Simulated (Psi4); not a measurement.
# SiN2H5 (SMILES N[SiH]N) at UHF/3-21G

Aim: the vertical ionisation energy of SiN2H5 at UHF/3-21G, from 2 runs. 

The calculation is run with Psi4 1.11.

## Step 1: The molecule

SiN2H5: 8 atoms, total charge 0, spin state doublet. SMILES: `N[SiH]N`. The coordinates come from a PBE0-D4/def2-TZVP relaxation. This is one conformer, not always the lowest.

Bond lengths: N1–Si2 1.713 Å, Si2–N3 1.720 Å, N1–H4 1.008 Å, N1–H5 1.005 Å, Si2–H6 1.504 Å, N3–H7 1.008 Å, N3–H8 1.008 Å. Angles: N1–Si2–N3 106.1°, N1–Si2–H6 117.2°, N3–Si2–H6 103.6°, Si2–N1–H4 122.2°, Si2–N1–H5 121.8°, Si2–N3–H7 120.2°, Si2–N3–H8 119.6°, H4–N1–H5 112.8°, H7–N3–H8 111.5°.

## Step 2: The energy at UHF/3-21G

Contents of input.dat:

```
memory 2200 mb

molecule {
  0 2
  N     -1.027000     0.622100    -0.768300
  Si     0.527700     0.579900    -0.050700
  N      0.789500    -1.052600     0.425100
  H     -1.817900     0.144500    -0.364600
  H     -1.296600     1.349400    -1.406800
  H      0.716400     1.354100     1.225100
  H      0.730800    -1.794000    -0.255200
  H      1.468900    -1.260500     1.139500
  units angstrom
  symmetry c1
}

set basis 3-21G
set reference uhf
set puream true
set e_convergence 1e-09
set d_convergence 1e-08
set scf_type pk
set maxiter 100

energy_value, wavefunction = energy('hf', return_wfn=True)
oeprop(wavefunction, 'WIBERG_LOWDIN_INDICES', 'MULLIKEN_CHARGES', 'MAYER_INDICES', title='HF')
```

Command:

```sh
psi4 input.dat output.dat -n 1
```

output.dat (excerpt; [...] marks lines left out):

```text
[...]
  Running in c1 symmetry.
[...]
  Nuclear repulsion =  111.028710907775093
[...]
  Multiplicity = 2
[...]
  Nalpha       = 17
  Nbeta        = 16
[...]
    Number of basis functions: 41
[...]
   @UHF iter   1:  -398.50065015564439   -6.90923e-01   1.13519e-02 ADIIS/DIIS
[...]
   @UHF iter  14:  -398.60381827034007   -6.25278e-13   4.71152e-09 DIIS
[...]
   @S^2 Observed:                7.538038429E-01
[...]
    Orbital Energies [Eh]
    ---------------------
    Alpha Occupied:
       1A    -68.311385     2A    -15.442446     3A    -15.438646
       4A     -6.112625     5A     -4.213680     6A     -4.206161
       7A     -4.205826     8A     -1.134840     9A     -1.103397
      10A     -0.709895    11A     -0.646347    12A     -0.639054
      13A     -0.547317    14A     -0.510346    15A     -0.445538
      16A     -0.387023    17A     -0.276996
    Alpha Virtual:
      18A      0.192612    19A      0.238940    20A      0.290117
      21A      0.339039    22A      0.342124    23A      0.357191
      24A      0.378220    25A      0.472148    26A      0.510964
[...]
  @UHF Final Energy:  -398.60381827034007
   => Energetics <=
    Nuclear Repulsion Energy =            111.0287109077750927
    One-Electron Energy =                -771.0906146839754456
    Two-Electron Energy =                 261.4580855058602538
    Total Energy =                       -398.6038182703400707
  UHF NO Occupations:
  HONO-2 :   15  A 1.9994895
  HONO-1 :   16  A 1.9989244
[...]
 Multipole Moments:
 ------------------------------------------------------------------------------------
     Multipole            Electronic (a.u.)      Nuclear  (a.u.)        Total (a.u.)
 ------------------------------------------------------------------------------------
 L = 1.  Multiply by 2.5417464519 to convert [e a0] to [Debye]
 Dipole X            :          1.0538234           -1.0399584            0.0138650
 Dipole Y            :          0.7838923           -0.9494806           -0.1655883
 Dipole Z            :         -1.0245678            0.7702429           -0.2543249
 Magnitude           :                                                    0.3037974
[...]
  Mulliken Charges: (a.u.)
   Center  Symbol    Alpha    Beta     Spin     Total
       1     N     4.04702  4.04805 -0.00103 -1.09507
       2    SI     6.82677  6.03118  0.79559  1.14206
       3     N     4.09800  3.98546  0.11254 -1.08345
       4     H     0.34834  0.32169  0.02665  0.32997
       5     H     0.33451  0.33928 -0.00478  0.32621
       6     H     0.67903  0.58533  0.09370 -0.26435
       7     H     0.33236  0.34415 -0.01179  0.32348
       8     H     0.33398  0.34487 -0.01088  0.32115
   Total alpha = 17.00000, Total beta = 16.00000, Total charge = -0.00000
[...]
```

Run time: 2.7 s. Hardware: 1 thread of Intel Xeon Platinum 8488C (Sapphire Rapids), shared host; peak memory 0.18 GiB.

## Step 3: The singlet cation, same level

Contents of h5n2si.xyz:

```xyz
8
H5N2Si
N     -1.027000     0.622100    -0.768300
Si     0.527700     0.579900    -0.050700
N      0.789500    -1.052600     0.425100
H     -1.817900     0.144500    -0.364600
H     -1.296600     1.349400    -1.406800
H      0.716400     1.354100     1.225100
H      0.730800    -1.794000    -0.255200
H      1.468900    -1.260500     1.139500
```

Contents of h5n2si.py:

```python
import psi4

psi4.set_memory('2200 MB')
psi4.set_num_threads(1)
psi4.set_output_file('h5n2si.out', False)

with open('h5n2si.xyz') as f:
    atoms = ''.join(f.readlines()[2:])
molecule = psi4.geometry('1 1\n' + atoms + 'symmetry c1')

psi4.set_options(dict(basis='3-21G', reference='rhf', puream=True, e_convergence=1e-09, d_convergence=1e-08, scf_type='pk'))

result = psi4.energy("scf", molecule=molecule)
print('E =', round(result, 9))
```

Command:

```sh
python h5n2si.py
```

h5n2si.out (excerpt; [...] marks lines left out):

```text
[...]
  Running in c1 symmetry.
[...]
  Nuclear repulsion =  111.028710907775093
[...]
  Multiplicity = 1
[...]
  Nalpha       = 16
  Nbeta        = 16
[...]
    Number of basis functions: 41
[...]
   @RHF iter   1:  -398.25222687363680   -4.42500e-01   1.04675e-02 DIIS/ADIIS
[...]
   @RHF iter  13:  -398.35153977387017   -7.95808e-13   3.74301e-09 DIIS
[...]
    Orbital Energies [Eh]
    ---------------------
    Doubly Occupied:
       1A    -68.620657     2A    -15.716023     3A    -15.676876
       4A     -6.416286     5A     -4.512163     6A     -4.511597
       7A     -4.511311     8A     -1.377063     9A     -1.333273
      10A     -0.946487    11A     -0.889499    12A     -0.861881
      13A     -0.786465    14A     -0.749923    15A     -0.652326
      16A     -0.603107
[...]
  @RHF Final Energy:  -398.35153977387017
   => Energetics <=
    Nuclear Repulsion Energy =            111.0287109077750927
    One-Electron Energy =                -762.4306251384157349
    Two-Electron Energy =                 253.0503744567704132
    Total Energy =                       -398.3515397738701722
[...]
 Multipole Moments:
 ------------------------------------------------------------------------------------
     Multipole            Electronic (a.u.)      Nuclear  (a.u.)        Total (a.u.)
 ------------------------------------------------------------------------------------
 L = 1.  Multiply by 2.5417464519 to convert [e a0] to [Debye]
 Dipole X            :          1.8194014           -1.0399584            0.7794430
 Dipole Y            :          1.3526620           -0.9494806            0.4031814
 Dipole Z            :         -0.9922563            0.7702429           -0.2220134
 Magnitude           :                                                    0.9051942
[...]
```

Standard output:

```text
E = -398.351539774
```

Run time: 2.4 s. Hardware: 1 thread of Intel Xeon Platinum 8488C (Sapphire Rapids), shared host; peak memory 0.18 GiB.

## Step 4: Outcome

Level: UHF/3-21G.

| quantity | value |
| --- | --- |
| doublet SiN2H5: total energy | -398.60382 Eh |
| doublet SiN2H5: dipole moment | 0.77 D |
| doublet SiN2H5: HOMO energy (highest over α and β) | -7.54 eV |
| doublet SiN2H5: LUMO energy (lowest over α and β) | 2.33 eV |
| doublet SiN2H5: ⟨S²⟩ | 0.754 |
| singlet cation: total energy | -398.35154 Eh |
| singlet cation: HOMO energy | -16.41 eV |
| singlet cation: LUMO energy | -6.14 eV |
| singlet cation: HOMO–LUMO gap | 10.27 eV |
| vertical ionisation energy (to the singlet cation) | 6.865 eV |

In words: Removing an electron at fixed nuclei costs 6.86 eV (662 kJ/mol). Only the singlet of the ionised species was computed; a triplet could lie lower. Mulliken charges (doublet SiN2H5) run from -1.10 on N1 to +1.14 on Si2.
